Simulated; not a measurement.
CH5NSi−: structure from calculated spectroscopic constants

These gas-phase data were calculated for one isomer of CH5NSi− at BLYP-D3(BJ)/def2-SVPD (harmonic, unscaled wavenumbers; equilibrium rotational constants with average atomic masses):

| Item | Value |
| --- | --- |
| rotational constants | 40.4, 5.609, 5.214 GHz |
| all wavenumbers above 1500 cm⁻¹ | 2959, 2870, 2063, 1899, 1814 |

Candidates:

(1) the doublet with the links of `[CH2][N-][SiH3]`
(2) the doublet with the links of `C[SiH][NH-]`

Which structure fits?

Candidate (1). No mode falls between 3250 and 3800 cm⁻¹, where the N–H stretch of (2) would stand.

The same quantities for all candidates:

|  | rotational constants (GHz) | wavenumbers above 1500 cm⁻¹ | E above the lowest, BLYP-D3(BJ)/def2-SVPD (kcal/mol) |
| --- | --- | --- | --- |
| (1) | 40.4, 5.609, 5.214 | 2959, 2870, 2063, 1899, 1814 | 13.4 |
| (2) | 21.5, 6.589, 5.379 | 3378, 2991, 2963, 2890, 1750 | 0.0 |

Each candidate is one conformer. Open shells are spin-unrestricted. Programs: an electronic-structure code.

Cost: 4 timed runs behind this (inputs of 8 atoms) took 24 to 58 s of wall time each, on 2 threads of Arm Neoverse V1. Launch command: `dft run input.yaml --threads 2 --pin off --max-ram 4350MiB --events-out events.jsonl --progress --plain --runs-dir runs`. The hosts were shared, and the program was a development build.
